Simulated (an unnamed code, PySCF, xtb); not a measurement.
Pair of molecules: CH4O (SMILES CO) (first 6 atoms) with CH4O (SMILES CO); geometry from B3LYP-D3(BJ)/def2-TZVP, rigid monomers moved along the line of their centres of mass till O2···H12 is 1.71 Å.
(charge 0, multiplicity 1):
```xyz
12

C      0.680     0.154    -0.061
O     -0.514     0.212     0.724
H      1.018    -0.875    -0.207
H      1.443     0.695     0.495
H      0.540     0.636    -1.032
H     -1.213    -0.271     0.271
C      0.468     0.206     3.974
O      0.367    -0.830     3.016
H      1.067     1.052     3.612
H      0.962    -0.207     4.854
H     -0.514     0.587     4.280
H     -0.058    -0.472     2.220
```

Monomers are frozen at their geometry in the pair; levels with a basis set take the counterpoise correction. Rows marked so take none.

Rows in 6-31G* carry no dispersion term and start afresh at each structure (6-31G* with six Cartesian d functions).

Programs: the unnamed code with Gaussian orbitals; PySCF for 6-31G* rows; xtb for the GFN methods. Each number belongs to the level named beside it.

### Question
One of these levels gives -3.90 kcal/mol for the interaction energy. Which?
A. GFN2-xTB
B. r2SCAN/def2-TZVPPD
C. M06-2X/6-31G* (no counterpoise)

### Answer
A, GFN2-xTB. The others give -5.07 (r2SCAN/def2-TZVPPD), -7.67 (M06-2X/6-31G* (no counterpoise))
